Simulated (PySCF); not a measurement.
Gas-phase reaction: AlCH₃ + CH₃OH = Al(CH₃)₂OH

Energies from PySCF, thermal terms from the rigid-rotor harmonic-oscillator model, ideal gas at 1 bar. † marks an energy on the PBE0/def2-TZVP geometry and frequencies; other levels use their own. MP2 and CCSD(T) freeze the core. 6-31G* has spherical d functions here. All species are closed-shell singlets. B3LYP is the form with VWN-RPA correlation. AlCH₃, Al(CH₃)₂OH: computed as isolated molecules; such fragments, hydroxides, amides, oligomers or adducts are transient or little studied in the gas. MP2 isn't extrapolated to the basis-set limit. CCSD(T) isn't extrapolated to the basis-set limit.

| level | ΔH°(298 K), kJ |
|---|---|
| B3LYP/6-31G* | -318 |
| CCSD(T)/def2-SVP† | -324 |
| MP2/def2-SVP† | (withheld) |
| MP2/def2-TZVPP† | (withheld) |
| PBE0/def2-QZVP† | (withheld) |
| PBE0/def2-TZVP | -344 |
| ωB97M-V/def2-TZVP† | -350 |
| ωB97X-V/def2-TZVP† | (withheld) |

Complete the blanks.


- MP2/def2-SVP†, ΔH°(298 K), kJ: -353
- MP2/def2-TZVPP†, ΔH°(298 K), kJ: -371
- PBE0/def2-QZVP†, ΔH°(298 K), kJ: -346
- ωB97X-V/def2-TZVP†, ΔH°(298 K), kJ: -357
